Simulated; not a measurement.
Program: an electronic-structure code.

input.yaml

```yaml
crystal:
  periodic: [false, false, false]
  atoms:
    - { symbol: "N", position_ang: [0.539705, -2.181754, 0.797521] }
    - { symbol: C, position_ang: [0.347555, -1.100968, 0.391439] }
    - { symbol: C, position_ang: [0.168582, 0.188446, -0.100397] }
    - { symbol: O, position_ang: [-1.062338, 0.719004, -0.132786] }
    - { symbol: H, position_ang: [1.024548, 0.765655, -0.458326] }
    - { symbol: H, position_ang: [-1.018042, 1.609617, -0.497441] }
magnetization:
  spin_polarized: true
  initial_magnetization: 1
basis:
  gaussian: { orbitals: def2-SVP }
hamiltonian:
  xc: pbe0
neb:
  order_check: false
  images: 5
  f_tol: 0.05
  max_iterations: 8
  initial_path: idpp
  final_atoms:
    - { symbol: "N", position_ang: [0.17922812, -2.0176927, 0.78462796] }
    - { symbol: C, position_ang: [0.28196971, -0.93949315, 0.33612127] }
    - { symbol: C, position_ang: [0.37731464, 0.34280997, -0.19331804] }
    - { symbol: O, position_ang: [-0.68230831, 1.14432274, -0.35969975] }
    - { symbol: H, position_ang: [1.32993108, 0.77115419, -0.50525843] }
    - { symbol: H, position_ang: [-1.48612523, 0.69889895, -0.06246301] }
  n_images: 5
```

Run as:

```bash
$ dft run input.yaml --threads 1 --pin off --max-ram 2048MiB --backend cpu --events-out ev --progress --plain --runs-dir out
```

Q: Does this input run?

A: The program refused the input.

```
Error: YAML parse error: error: line 30 column 3: unknown field `n_images`, expected one of images, spring, climbing, order_check, relax_end_points, f_tol, exx_force_gate, max_iterations, max_displacement, density_extrapolation, optimiser, initial_path, freeze_fraction, magnetization_jump, magnetization_bend, levels_near_fermi, parallel_images, constraints, final_atoms
  --> <input>:30:3
   |
28 |     - { symbol: H, position_ang: [1.32993108, 0.77115419, -0.505258…
29 |     - { symbol: H, position_ang: [-1.48612523, 0.69889895, -0.06246…
30 |   n_images: 5
   |   ^ unknown field `n_images`, expected one of images, spring, climbing, order_check, relax_end_points, f_tol, exx_force_gate, max_iterations, max_displacement, density_extrapolation, optimiser, initial_path, freeze_fraction, magnetization_jump, magnetization_bend, levels_near_fermi, parallel_images, constraints, final_atoms
```

The PBE0/def2-SVP path search behind this (6 atoms in its input) lasted 0.04 s of wall time on one thread of Intel Xeon Platinum 8488C (Sapphire Rapids). The host was shared, and the program was a development build.
